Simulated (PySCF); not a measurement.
Gas-phase reaction: 2 AlH₂Cl + C₄H₈ (1-butene) → 2 Al(CH₃)₂Cl

Energies from PySCF, thermal terms from the rigid-rotor harmonic-oscillator model, ideal gas at 1 bar. S°(298 K) at PBE0/def2-TZVP differs from the NASA 1993 table for C₄H₈ (1-butene) (-15 J/mol/K); whether the harmonic model or the table's entry is off was not settled. † marks an energy on the PBE0/def2-TZVP geometry and frequencies. All species are closed-shell singlets. Methyl groups turn as free rotors in Al(CH₃)₂Cl. AlH₂Cl, Al(CH₃)₂Cl: computed as isolated molecules; such fragments, hydroxides, amides, oligomers or adducts are transient or little studied in the gas. The harmonic model lacks anharmonicity and excited electronic states, which grow with temperature; levels with a mode under 35 cm⁻¹ are left out. Internal rotation in C₄H₈ (1-butene) is treated as a harmonic vibration of one conformer, which makes the entropy rough.

ΔH° and ΔS° at 298 K: BLYP/def2-TZVP† -245 kJ, -108 J/K; HF/def2-TZVP† -216 kJ, -108 J/K; PBE0/def2-SVP† -271 kJ, -108 J/K; r2SCAN/def2-TZVP† -289 kJ, -108 J/K.

Question: With the heat capacities included, give log10 K (1 bar) at 500, 800, 1000, 1200, 1800 K from BLYP/def2-TZVP†, HF/def2-TZVP†, PBE0/def2-SVP†, r2SCAN/def2-TZVP†.

Answer: 
```json
[
 {"T (K)": "500", "BLYP/def2-TZVP†": "19.9", "HF/def2-TZVP†": "16.9", "PBE0/def2-SVP†": "22.7", "r2SCAN/def2-TZVP†": "24.6"},
 {"T (K)": "800", "BLYP/def2-TZVP†": "10.4", "HF/def2-TZVP†": "8.5", "PBE0/def2-SVP†": "12.2", "r2SCAN/def2-TZVP†": "13.3"},
 {"T (K)": "1000", "BLYP/def2-TZVP†": "7.2", "HF/def2-TZVP†": "5.7", "PBE0/def2-SVP†": "8.6", "r2SCAN/def2-TZVP†": "9.5"},
 {"T (K)": "1200", "BLYP/def2-TZVP†": "5.1", "HF/def2-TZVP†": "3.8", "PBE0/def2-SVP†": "6.3", "r2SCAN/def2-TZVP†": "7.0"},
 {"T (K)": "1800", "BLYP/def2-TZVP†": "1.5", "HF/def2-TZVP†": "0.7", "PBE0/def2-SVP†": "2.3", "r2SCAN/def2-TZVP†": "2.8"}
]
```
